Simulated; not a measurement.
in.yaml

```yaml
crystal:
  periodic: [false, false, false]
  atoms:
    - {symbol: N, position_ang: [0.000000, 0.000000, 0.000000]}
    - {symbol: H, position_ang: [0.000000, 0.000000, 1.036583]}
basis:
  gaussian: {orbitals: def2-SVPD}
correlation: {active_space: {window: {electrons: 6, orbitals: 5}}}
```

```sh
$ dft run in.yaml --threads 1 --pin off --events-out ev --progress --plain --max-ram 2393MiB
```

Output:

```
273 factors; integrals over basis functions are off by at most 1.5e-3 eV
mean field evaluation 1: about -1491.2479 eV, gradient 8.4e0 eV
mean field evaluation 2: about -1491.2478 eV, gradient 8.4e0 eV
mean field evaluation 4: about -1491.4649 eV, gradient 4.1e-1 eV
mean field evaluation 8: about -1491.4658 eV, gradient 2.4e-6 eV
mean field evaluation 16: about -1491.4658 eV, gradient 4.7e-5 eV
mean field -1491.46579363 eV, -54.8103569640 hartree, gradient 2.2e-6 eV, S^2 0.000000; 2 other end points of the search recorded, 0 dependent functions left out
reference -1491.46579363 eV, -54.8103569640 hartree; 4, 4 occupied and 24, 24 virtual orbitals, 273 factors
state -1492.90832105 eV, -54.8633688691 hartree
Total energy: -1492.90832105 eV, -54.8633688691 hartree
```

Ran on 1 thread of Arm Neoverse V2, shared host: 0.15 s wall, 0.13 GiB peak host memory.
